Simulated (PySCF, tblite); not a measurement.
# C₂H₂F₂: metal-cation adducts

What do calculations give for the metal-cation adducts of C₂H₂F₂ (`C=C(F)F`)?

Computed with tblite 0.8.0 and PySCF 2.14.0 and routines of our own; the level stands in each step. Atoms count from 0.

## 1. The starting structure

6 atoms, charge 0, multiplicity 1; geometry from: start built from the parent or by distance geometry.

## 2. Relaxing the molecule with GFN2-xTB

The job: settings as JSON, then the geometry in Å.

```
{"job": {"kind": "relax", "xc": "GFN2-xTB", "basis": "xTB"}, "charge": 0, "multiplicity": 1}
C      0.708700    -0.091000    -0.056600
C     -0.643400     0.093800     0.023800
F     -1.381300    -1.027700     0.114300
F     -1.160600     1.369900     0.057500
H      1.365300     0.745200    -0.095800
H      1.117600    -1.086100    -0.086400
```

Started as:

```
OMP_NUM_THREADS=1 python redox_run.py task.json out
```

This one command runs all jobs of the session in turn.

Standard output:

```text
step      E/eV     max force
  0    -400.47895    3.323
  1    -400.62947    2.915
  2    -400.75592    1.145
  3    -400.83467    0.744
  4    -400.85316    0.432
  5    -400.86486    0.215
  6    -400.86624    0.153
  7    -400.86731    0.135
  8    -400.86825    0.118
  9    -400.86889    0.071
 10    -400.86908    0.033
 11    -400.86914    0.031
 12    -400.86922    0.035
 13    -400.86933    0.047
 14    -400.86942    0.038
 15    -400.86947    0.019
 16    -400.86949    0.013
 17    -400.86950    0.010
 18    -400.86950    0.006
```

Relaxation path:

```tsv
step	energy from step 0 (eV)	largest force (eV/Å)
0	0.0000	3.3233
1	-0.1505	2.9153
2	-0.2770	1.1453
3	-0.3557	0.7442
4	-0.3742	0.4321
5	-0.3859	0.2152
6	-0.3873	0.1525
7	-0.3884	0.1350
8	-0.3893	0.1175
9	-0.3899	0.0715
10	-0.3901	0.0328
11	-0.3902	0.0313
12	-0.3903	0.0350
13	-0.3904	0.0472
14	-0.3905	0.0383
15	-0.3905	0.0188
16	-0.3905	0.0128
17	-0.3906	0.0105
18	-0.3906	0.0064
```

Close pairs (by a distance rule), those that changed most:

```tsv
bond	before (Å)	after (Å)	change (Å)
C0–C1	1.367	1.312	-0.055
C1–F3	1.377	1.326	-0.051
C1–F2	1.346	1.326	-0.019
C0–H4	1.064	1.072	+0.008
C0–H5	1.076	1.072	-0.004
```

The end geometry stands in the next job.

## 3. Harmonic vibrations with GFN2-xTB

The job: settings as JSON, then the geometry in Å.

```
{"job": {"kind": "ir", "xc": "GFN2-xTB", "basis": "xTB"}, "charge": 0, "multiplicity": 1}
C      0.724629    -0.090670    -0.057545
C     -0.573983     0.073621     0.032749
F     -1.467747    -0.903451     0.103415
F     -1.199537     1.242179     0.067715
H      1.376849     0.758846    -0.111125
H      1.146034    -1.076546    -0.078359
```

Standard output:

```text
mode    cm-1     km/mol
  1     386.5      0.60
  2     474.3     14.17
  3     535.3     35.27
  4     714.5      0.00
  5     852.0     46.42
  6     917.0     98.31
  7     921.9     12.17
  8    1200.6    287.52
  9    1342.1      1.31
 10    1772.1    262.86
 11    3152.8      4.77
 12    3197.7      0.62
ZPE 92.513  H(298)-E 105.226  G(298)-E 25.484 kJ/mol  S 267.46 J/(mol K)
```

Hardware: 1 thread of Arm Neoverse V2, shared host.

Which atoms move in the most intense modes:

```tsv
cm⁻¹	km/mol	atoms
474	14.2	F2 39 %, F3 39 %, C0 11 %
535	35.3	C1 81 %
852	46.4	H5 40 %, H4 40 %, C0 20 %
917	98.3	F2 30 %, F3 30 %, C0 26 %
922	12.2	H5 28 %, H4 27 %, C0 24 %
1201	287.5	C1 68 %, F3 10 %
1772	262.9	C1 59 %, C0 36 %
3153	4.8	H4 48 %, H5 48 %
```

## 4. Optimising the geometry at PBE0-D3(BJ)/def2-SVP

Settings changed since step 3:

```diff
@@ -1,2 +1,2 @@
-{"job": {"kind": "ir", "xc": "GFN2-xTB", "basis": "xTB"}, "charge": 0, "multiplicity": 1}
+{"job": {"xc": "PBE0", "basis": "def2-SVP", "d3": "d3bj", "grid": 1, "kind": "geom"}, "charge": 0, "multiplicity": 1}
 C      0.724629    -0.090670    -0.057545
```

Standard output:

```text
step   0  E = -276.57616339  max force = 0.029748
step   1  E = -276.57362003  max force = 0.017218
step   2  E = -276.57601100  max force = 0.014686
step   3  E = -276.57670699  max force = 0.008202
step   4  E = -276.57709833  max force = 0.002275
step   5  E = -276.57712403  max force = 0.000548
step   6  E = -276.57712614  max force = 0.000129
optimisation converged
```

Run time: 6.3 s. Hardware: 1 thread of Arm Neoverse V2, shared host.

Along the way: (the energy doesn't fall at every step)

```tsv
step	energy from step 0 (eV)	largest force component (eV/Å)
0	0.0000	1.5297
1	0.0692	0.8854
2	0.0041	0.7552
3	-0.0148	0.4218
4	-0.0254	0.1170
5	-0.0261	0.0282
6	-0.0262	0.0066
```

Close pairs (by a distance rule), those that changed most:

```tsv
bond	before (Å)	after (Å)	change (Å)
C0–H4	1.072	1.088	+0.016
C0–H5	1.072	1.088	+0.016
C1–F2	1.326	1.310	-0.016
C1–F3	1.326	1.311	-0.015
C0–C1	1.312	1.324	+0.012
```

The next job starts from the end point, and lists it.

```tsv
at the end point	value
point group (found at 0.08 Å tolerance)	C2v
rotational constants (GHz, main isotopes)	11.087, 10.473, 5.386
dipole moment (D)	1.03
```

## 5. Harmonic vibrations (C2H2F2): PBE0-D3(BJ)/def2-SVP

The job: settings as JSON, then the geometry in Å.

```
{"job": {"xc": "PBE0", "basis": "def2-SVP", "d3": "d3bj", "grid": 2, "kind": "hessian"}, "charge": 0, "multiplicity": 1}
C      0.641440    -0.352771    -0.050300
C     -0.515665     0.285766     0.027303
F     -1.691030    -0.291100     0.083247
F     -0.654008     1.588556     0.060130
H      1.568383     0.215830    -0.092157
H      0.656608    -1.440685    -0.071912
```

Standard output:

```text
coarse grid: 5584 points
cycle   1  E = -276.4568349141  dE =  5.646e-01  |g| = 6.694e-01  |ddm| = 2.514e+00
cycle   2  E = -276.3690920113  dE =  8.774e-02  |g| = 9.435e-01  |ddm| = 1.110e+00
cycle   3  E = -276.5400994533  dE = -1.710e-01  |g| = 7.113e-02  |ddm| = 6.972e-01
cycle   4  E = -276.5411605567  dE = -1.061e-03  |g| = 3.769e-02  |ddm| = 1.101e-01
cycle   5  E = -276.5414526157  dE = -2.921e-04  |g| = 7.623e-03  |ddm| = 3.374e-02
cycle   6  E = -276.5414656364  dE = -1.302e-05  |g| = 1.826e-03  |ddm| = 7.537e-03
cycle   7  E = -276.5414664460  dE = -8.095e-07  |g| = 1.460e-04  |ddm| = 1.458e-03
final grid: 56368 points
cycle   8  E = -276.5771327197  dE = -1.294e-05  |g| = 4.429e-03  |ddm| = 1.254e-02
cycle   9  E = -276.5771304066  dE =  2.313e-06  |g| = 5.819e-03  |ddm| = 7.541e-03
cycle  10  E = -276.5771370795  dE = -6.673e-06  |g| = 6.581e-04  |ddm| = 4.422e-03
cycle  11  E = -276.5771371665  dE = -8.697e-08  |g| = 1.197e-04  |ddm| = 6.968e-04
cycle  12  E = -276.5771371690  dE = -2.457e-09  |g| = 6.357e-05  |ddm| = 1.483e-04
cycle  13  E = -276.5771371700  dE = -9.966e-10  |g| = 6.322e-06  |ddm| = 5.708e-05
cycle  14  E = -276.5771371700  dE = -9.209e-12  |g| = 7.592e-07  |ddm| = 5.591e-06
converged SCF energy = -276.5771371700

mode    cm-1
  1     441.3
  2     567.5
  3     652.9
  4     721.6
  5     821.0
  6     955.2
  7     974.1
  8    1382.9
  9    1388.8
 10    1824.0
 11    3223.5
 12    3340.3
ZPE 97.455  H(298)-E 109.633  G(298)-E 30.763 kJ/mol  S 264.53 J/(mol K)
```

It took 20 s on 1 thread of Arm Neoverse V2, shared host; peak memory 0.91 GiB.

Zero-point energy 97.45 kJ/mol (xTB gave 92.51).

## 6. Single point (C₂H₂F₂): wB97X-D3(BJ)/def2-TZVP

Geometry: PBE0-D3(BJ)/def2-SVP.

The job: settings as JSON, then the geometry in Å.

```
{"job": {"kind": "sp", "xc": "wB97X", "basis": "def2-TZVP", "d3": "d3bj", "grid": 2}, "charge": 0, "multiplicity": 1}
C      0.641440    -0.352771    -0.050300
C     -0.515665     0.285766     0.027303
F     -1.691030    -0.291100     0.083247
F     -0.654008     1.588556     0.060130
H      1.568383     0.215830    -0.092157
H      0.656608    -1.440685    -0.071912
```

Standard output:

```text
coarse grid: 5584 points
cycle   1  E = -277.1398177557  dE =  6.633e-01  |g| = 7.156e-01  |ddm| = 1.937e+00
cycle   2  E = -277.1469026192  dE = -7.085e-03  |g| = 7.566e-01  |ddm| = 6.572e-01
cycle   3  E = -277.2324489798  dE = -8.555e-02  |g| = 3.758e-02  |ddm| = 3.027e-01
cycle   4  E = -277.2327288496  dE = -2.799e-04  |g| = 1.780e-02  |ddm| = 3.281e-02
cycle   5  E = -277.2327945704  dE = -6.572e-05  |g| = 8.286e-03  |ddm| = 1.647e-02
cycle   6  E = -277.2328099491  dE = -1.538e-05  |g| = 1.061e-03  |ddm| = 5.526e-03
cycle   7  E = -277.2328108076  dE = -8.585e-07  |g| = 4.203e-04  |ddm| = 2.305e-03
final grid: 56368 points
cycle   8  E = -277.2325465007  dE = -4.053e-05  |g| = 6.598e-03  |ddm| = 2.025e-02
cycle   9  E = -277.2325465086  dE = -7.917e-09  |g| = 6.476e-03  |ddm| = 5.666e-03
cycle  10  E = -277.2325516682  dE = -5.160e-06  |g| = 4.034e-04  |ddm| = 2.626e-03
cycle  11  E = -277.2325516969  dE = -2.873e-08  |g| = 1.044e-04  |ddm| = 2.908e-04
cycle  12  E = -277.2325516997  dE = -2.826e-09  |g| = 1.101e-05  |ddm| = 8.949e-05
converged SCF energy = -277.2325516997
```

Wall time 2.2 s (1 thread of Arm Neoverse V2, shared host).

## 7. Geometry optimisation with GFN2-xTB

This step treats C2H2AlF2+, `C=C(F)F.[Al+]`.

The job: settings as JSON, then the geometry in Å.

```
{"job": {"kind": "relax", "xc": "GFN2-xTB", "basis": "xTB"}, "charge": 1, "multiplicity": 1}
C      0.657700    -0.358900    -0.055600
C     -0.526400     0.294400     0.004300
F     -1.673600    -0.298700     0.086400
F     -0.656500     1.603200     0.039500
H      1.565200     0.212000    -0.080800
H      0.645600    -1.442400    -0.080700
Al    -0.894500     0.393100    -1.982500
```

Standard output:

```text
step      E/eV     max force
  0    -415.24685    3.963
  1    -415.44747    2.622
  2    -415.62666    1.271
  3    -415.72087    0.405
  4    -415.73403    0.271
  5    -415.73797    0.262
  6    -415.75084    0.342
  7    -415.76637    0.536
  8    -415.79243    0.686
  9    -415.82715    0.754
 10    -415.87061    0.922
 11    -415.92712    0.836
 12    -416.01674    1.094
 13    -416.06769    0.999
 14    -416.15024    0.759
 15    -416.23162    0.878
 16    -416.28363    0.921
 17    -416.33958    0.977
 18    -416.37993    0.735
 19    -416.41894    0.604
 20    -416.43669    0.433
 21    -416.45409    0.538
 22    -416.47342    0.648
 23    -416.49479    0.390
 24    -416.50386    0.176
 25    -416.50491    0.099
 26    -416.50534    0.072
 27    -416.50581    0.063
 28    -416.50604    0.049
 29    -416.50618    0.036
 30    -416.50629    0.034
 31    -416.50643    0.034
 32    -416.50657    0.028
 33    -416.50668    0.023
 34    -416.50672    0.015
 35    -416.50674    0.016
 36    -416.50676    0.015
 37    -416.50680    0.018
 38    -416.50684    0.020
 39    -416.50689    0.029
 40    -416.50694    0.041
 41    -416.50703    0.053
 42    -416.50720    0.066
 43    -416.50748    0.071
 44    -416.50777    0.055
 45    -416.50792    0.028
 46    -416.50799    0.024
 47    -416.50804    0.026
 48    -416.50812    0.037
 49    -416.50823    0.042
 50    -416.50833    0.031
 51    -416.50840    0.019
 52    -416.50843    0.017
 53    -416.50845    0.012
 54    -416.50846    0.006
```

The steps of the relaxation: (not every step is listed)

```tsv
step	energy from step 0 (eV)	largest force (eV/Å)
0	0.0000	3.9628
1	-0.2006	2.6222
2	-0.3798	1.2714
3	-0.4740	0.4046
4	-0.4872	0.2714
5	-0.4911	0.2617
6	-0.5040	0.3418
7	-0.5195	0.5362
8	-0.5456	0.6856
12	-0.7699	1.0945
16	-1.0368	0.9208
20	-1.1898	0.4327
24	-1.2570	0.1758
28	-1.2592	0.0495
32	-1.2597	0.0278
36	-1.2599	0.0153
40	-1.2601	0.0408
44	-1.2609	0.0547
48	-1.2613	0.0373
49	-1.2614	0.0424
50	-1.2615	0.0312
51	-1.2615	0.0193
52	-1.2616	0.0169
53	-1.2616	0.0122
54	-1.2616	0.0065
```

Close pairs (by a distance rule), those that changed most:

```tsv
bond	before (Å)	after (Å)	change (Å)
C1–Al6	2.023	2.868	+0.845
F2–Al6	2.316	1.903	-0.413
C1–F2	1.294	1.422	+0.127
C0–C1	1.354	1.297	-0.057
C1–F3	1.316	1.324	+0.009
C0–H4	1.072	1.080	+0.008
C0–H5	1.084	1.078	-0.006
```

The next job starts from the end point, and lists it.

## 8. Vibrational analysis with GFN2-xTB

The job: settings as JSON, then the geometry in Å.

```
{"job": {"kind": "ir", "xc": "GFN2-xTB", "basis": "xTB"}, "charge": 1, "multiplicity": 1}
C      0.838602    -0.445368     0.279568
C     -0.105821     0.220513    -0.308941
F     -1.304789    -0.313330    -0.855001
F     -0.264262     1.507347    -0.578797
H      1.710644     0.066595     0.659089
H      0.784082    -1.514146     0.406438
Al    -2.540993     0.881046    -1.671704
```

Standard output:

```text
mode    cm-1     km/mol
  1      33.9     13.11
  2      86.2      7.89
  3     273.6     41.66
  4     383.0     15.60
  5     482.8      9.36
  6     495.7     68.78
  7     691.0    234.83
  8     705.6      0.12
  9     883.6     73.14
 10     909.8     71.07
 11    1020.4    143.23
 12    1284.0     10.69
 13    1778.9    281.18
 14    3080.8     93.91
 15    3122.8     52.64
ZPE 91.109  H(298)-E 109.582  G(298)-E 12.722 kJ/mol  S 324.87 J/(mol K)
```

The strongest bands and the atoms that carry them (share of the mass-weighted mode):

```tsv
cm⁻¹	km/mol	atoms
496	68.8	F2 46 %, F3 36 %
691	234.8	F2 47 %, C1 31 %, C0 11 %
884	73.1	H5 31 %, F3 28 %, C0 26 %, H4 11 %
910	71.1	H5 41 %, H4 38 %, C0 21 %
1020	143.2	C1 43 %, F3 23 %, H4 18 %, C0 14 %
1779	281.2	C1 59 %, C0 37 %
3081	93.9	H4 77 %, H5 17 %
3123	52.6	H5 75 %, H4 15 %
```

## 9. Geometry optimisation at PBE0-D3(BJ)/def2-SVP

This step treats C2H2AlF2+, `C=C(F)F.[Al+]`.

Settings changed since step 8:

```diff
@@ -1,2 +1,2 @@
-{"job": {"kind": "ir", "xc": "GFN2-xTB", "basis": "xTB"}, "charge": 1, "multiplicity": 1}
+{"job": {"xc": "PBE0", "basis": "def2-SVP", "d3": "d3bj", "grid": 1, "kind": "geom"}, "charge": 1, "multiplicity": 1}
 C      0.838602    -0.445368     0.279568
```

Standard output:

```text
step   0  E = -518.53025364  max force = 0.026621
step   1  E = -518.54125865  max force = 0.008552
step   2  E = -518.54132633  max force = 0.007868
step   3  E = -518.54159220  max force = 0.005242
step   4  E = -518.54180374  max force = 0.001894
step   5  E = -518.54190537  max force = 0.002115
step   6  E = -518.54197704  max force = 0.001045
step   7  E = -518.54199774  max force = 0.000451
step   8  E = -518.54200356  max force = 0.000155
optimisation converged
```

It took 15 s on 1 thread of Arm Neoverse V2, shared host.

The steps of the relaxation:

```tsv
step	energy from step 0 (eV)	largest force component (eV/Å)
0	0.0000	1.3689
1	-0.2995	0.4398
2	-0.3013	0.4046
3	-0.3085	0.2696
4	-0.3143	0.0974
5	-0.3171	0.1088
6	-0.3190	0.0537
7	-0.3196	0.0232
8	-0.3197	0.0080
```

Distances of close pairs at the start and the end, largest changes first:

```tsv
bond	before (Å)	after (Å)	change (Å)
F2–Al6	1.903	2.297	+0.394
C1–F2	1.422	1.374	-0.048
C1–F3	1.324	1.310	-0.014
C0–C1	1.297	1.311	+0.014
C0–H5	1.078	1.090	+0.012
C0–H4	1.080	1.091	+0.010
```

The end geometry stands in the next job.

```tsv
at the end point	value
point group (found at 0.08 Å tolerance)	Cs
rotational constants (GHz, main isotopes)	10.960, 2.220, 1.846
```

## 10. Harmonic vibrations (C2H2AlF2+): PBE0-D3(BJ)/def2-SVP

The job: settings as JSON, then the geometry in Å.

```
{"job": {"xc": "PBE0", "basis": "def2-SVP", "d3": "d3bj", "grid": 2, "kind": "hessian"}, "charge": 1, "multiplicity": 1}
C      0.894018    -0.441058     0.279451
C     -0.079250     0.229157    -0.287470
F     -1.214974    -0.356175    -0.792579
F     -0.204003     1.516090    -0.498092
H      1.763872     0.100178     0.653289
H      0.831403    -1.524795     0.374827
Al    -2.869812     0.881190    -1.796121
```

Standard output:

```text
coarse grid: 7208 points
cycle   1  E = -518.3726855776  dE =  7.707e-01  |g| = 6.637e-01  |ddm| = 2.588e+00
cycle   2  E = -518.2705615962  dE =  1.021e-01  |g| = 9.759e-01  |ddm| = 1.492e+00
cycle   3  E = -518.4704462262  dE = -1.999e-01  |g| = 7.520e-02  |ddm| = 7.722e-01
cycle   4  E = -518.4712632382  dE = -8.170e-04  |g| = 5.196e-02  |ddm| = 1.116e-01
cycle   5  E = -518.4718245258  dE = -5.613e-04  |g| = 6.585e-03  |ddm| = 4.321e-02
cycle   6  E = -518.4718333823  dE = -8.856e-06  |g| = 2.159e-03  |ddm| = 7.182e-03
final grid: 68264 points
cycle   7  E = -518.5419686184  dE = -1.868e-05  |g| = 3.561e-03  |ddm| = 1.258e-02
cycle   8  E = -518.5419669310  dE =  1.687e-06  |g| = 4.773e-03  |ddm| = 5.922e-03
cycle   9  E = -518.5419712171  dE = -4.286e-06  |g| = 3.378e-04  |ddm| = 3.353e-03
cycle  10  E = -518.5419712371  dE = -1.995e-08  |g| = 1.600e-04  |ddm| = 3.893e-04
cycle  11  E = -518.5419712429  dE = -5.847e-09  |g| = 6.573e-05  |ddm| = 1.826e-04
cycle  12  E = -518.5419712439  dE = -9.876e-10  |g| = 7.805e-06  |ddm| = 6.051e-05
cycle  13  E = -518.5419712439  dE = -1.114e-11  |g| = 1.071e-06  |ddm| = 8.038e-06
converged SCF energy = -518.5419712439

mode    cm-1
  1     -20.7
  2      57.6
  3     157.0
  4     432.1
  5     562.2
  6     582.6
  7     729.2
  8     866.6
  9     895.6
 10     944.0
 11    1239.3
 12    1376.6
 13    1850.5
 14    3214.5
 15    3332.9
ZPE 97.265  H(298)-E 115.757  G(298)-E 17.284 kJ/mol  S 330.28 J/(mol K)
```

It took 45 s on 1 thread of Arm Neoverse V2, shared host; peak memory 1.3 GiB.

Zero-point energy 97.27 kJ/mol (xTB gave 91.11). The log holds an imaginary mode, so this geometry is no minimum and the value is not that of one.

## 11. Single point (C₂H₂AlF₂+): wB97X-D3(BJ)/def2-TZVP

Geometry: PBE0-D3(BJ)/def2-SVP.

Settings changed since step 10:

```diff
@@ -1,2 +1,2 @@
-{"job": {"xc": "PBE0", "basis": "def2-SVP", "d3": "d3bj", "grid": 2, "kind": "hessian"}, "charge": 1, "multiplicity": 1}
+{"job": {"kind": "sp", "xc": "wB97X", "basis": "def2-TZVP", "d3": "d3bj", "grid": 2}, "charge": 1, "multiplicity": 1}
 C      0.894018    -0.441058     0.279451
```

Standard output:

```text
coarse grid: 7208 points
cycle   1  E = -519.2953048803  dE =  8.291e-01  |g| = 7.251e-01  |ddm| = 1.935e+00
cycle   2  E = -519.3136596828  dE = -1.835e-02  |g| = 7.605e-01  |ddm| = 9.475e-01
cycle   3  E = -519.4047429065  dE = -9.108e-02  |g| = 4.468e-02  |ddm| = 3.250e-01
cycle   4  E = -519.4053613687  dE = -6.185e-04  |g| = 2.122e-02  |ddm| = 7.425e-02
cycle   5  E = -519.4054695177  dE = -1.081e-04  |g| = 9.196e-03  |ddm| = 2.731e-02
cycle   6  E = -519.4054903827  dE = -2.086e-05  |g| = 2.162e-03  |ddm| = 8.076e-03
cycle   7  E = -519.4054932949  dE = -2.912e-06  |g| = 8.647e-04  |ddm| = 3.862e-03
final grid: 68264 points
cycle   8  E = -519.4067415732  dE = -5.118e-05  |g| = 6.355e-03  |ddm| = 2.697e-02
cycle   9  E = -519.4067418292  dE = -2.559e-07  |g| = 5.961e-03  |ddm| = 4.810e-03
cycle  10  E = -519.4067462192  dE = -4.390e-06  |g| = 5.551e-04  |ddm| = 2.285e-03
cycle  11  E = -519.4067462658  dE = -4.659e-08  |g| = 1.138e-04  |ddm| = 3.437e-04
cycle  12  E = -519.4067462692  dE = -3.412e-09  |g| = 3.028e-05  |ddm| = 1.227e-04
converged SCF energy = -519.4067462692
```

Wall time 4.3 s (1 thread of Arm Neoverse V2, shared host); peak memory 0.67 GiB.

## 12. Geometry optimisation with GFN2-xTB

This step treats C2H2AlF2+, `C=C(F)F.[Al+]`.

The job: settings as JSON, then the geometry in Å.

```
{"job": {"kind": "relax", "xc": "GFN2-xTB", "basis": "xTB"}, "charge": 1, "multiplicity": 1}
C      0.657700    -0.358900    -0.055600
C     -0.526400     0.294400     0.004300
F     -1.673600    -0.298700     0.086400
F     -0.656500     1.603200     0.039500
H      1.565200     0.212000    -0.080800
H      0.645600    -1.442400    -0.080700
Al     0.843500    -0.241900    -2.085600
```

Standard output:

```text
step      E/eV     max force
  0    -415.18414    2.201
  1    -415.31413    1.779
  2    -415.51208    1.054
  3    -415.60887    1.001
  4    -415.66038    0.777
  5    -415.70358    0.780
  6    -415.72865    0.646
  7    -415.74196    0.328
  8    -415.74893    0.183
  9    -415.75124    0.129
 10    -415.75226    0.115
 11    -415.75331    0.120
 12    -415.75525    0.186
 13    -415.75847    0.286
 14    -415.76254    0.305
 15    -415.76620    0.216
 16    -415.76888    0.156
 17    -415.77130    0.197
 18    -415.77443    0.249
 19    -415.77705    0.200
 20    -415.77829    0.098
 21    -415.77874    0.052
 22    -415.77898    0.055
 23    -415.77920    0.057
 24    -415.77934    0.040
 25    -415.77946    0.035
 26    -415.77959    0.040
 27    -415.77977    0.044
 28    -415.77989    0.032
 29    -415.77994    0.014
 30    -415.77995    0.013
 31    -415.77997    0.015
 32    -415.78000    0.022
 33    -415.78005    0.022
 34    -415.78008    0.020
 35    -415.78011    0.022
 36    -415.78014    0.022
 37    -415.78018    0.022
 38    -415.78020    0.016
 39    -415.78021    0.006
```

Step by step: (not every step is listed)

```tsv
step	energy from step 0 (eV)	largest force (eV/Å)
0	0.0000	2.2015
1	-0.1300	1.7791
2	-0.3279	1.0540
3	-0.4247	1.0011
4	-0.4762	0.7773
5	-0.5194	0.7802
6	-0.5445	0.6461
7	-0.5578	0.3276
8	-0.5648	0.1827
10	-0.5681	0.1146
12	-0.5711	0.1858
14	-0.5784	0.3046
16	-0.5847	0.1558
18	-0.5903	0.2493
20	-0.5942	0.0981
22	-0.5948	0.0552
24	-0.5952	0.0396
26	-0.5954	0.0401
28	-0.5958	0.0317
30	-0.5958	0.0130
32	-0.5959	0.0222
34	-0.5959	0.0196
35	-0.5960	0.0224
36	-0.5960	0.0216
37	-0.5960	0.0221
38	-0.5961	0.0160
39	-0.5961	0.0064
```

Close pairs (by a distance rule), those that changed most:

```tsv
bond	before (Å)	after (Å)	change (Å)
C0–Al6	2.042	2.224	+0.182
C0–H4	1.072	1.098	+0.026
C1–F3	1.316	1.294	-0.022
C0–C1	1.354	1.373	+0.019
C0–H5	1.084	1.098	+0.014
C1–F2	1.294	1.294	-0.000
```

The end geometry stands in the next job.

## 13. Vibrational analysis with GFN2-xTB

The job: settings as JSON, then the geometry in Å.

```
{"job": {"kind": "ir", "xc": "GFN2-xTB", "basis": "xTB"}, "charge": 1, "multiplicity": 1}
C      0.609753    -0.302388    -0.250677
C     -0.564457     0.318103     0.096869
F     -1.708281    -0.283089     0.158208
F     -0.684778     1.597444     0.248108
H      1.514424     0.248475     0.039647
H      0.636090    -1.379678    -0.038602
Al     1.052759    -0.431197    -2.425967
```

Standard output:

```text
mode    cm-1     km/mol
  1      94.4      0.07
  2     105.8      7.21
  3     328.4     19.46
  4     380.2      0.09
  5     496.2     16.27
  6     551.7      8.17
  7     657.5      4.26
  8     890.8    102.74
  9     922.8    104.06
 10     977.4      8.35
 11    1270.4     21.93
 12    1312.6    304.41
 13    1558.3    481.75
 14    2875.1    152.01
 15    2898.9     66.87
ZPE 91.637  H(298)-E 109.175  G(298)-E 13.366 kJ/mol  S 321.34 J/(mol K)
```

Which atoms move in the most intense modes:

```tsv
cm⁻¹	km/mol	atoms
328	19.5	C0 46 %, Al6 38 %
891	102.7	H5 40 %, H4 40 %, C0 18 %
923	104.1	C0 29 %, F3 28 %, F2 28 %
1270	21.9	H5 42 %, H4 42 %
1313	304.4	C1 69 %, F2 12 %, F3 12 %
1558	481.8	C1 62 %, C0 27 %
2875	152.0	H5 48 %, H4 48 %
2899	66.9	H4 45 %, H5 45 %
```

[end of part 1 of 3]
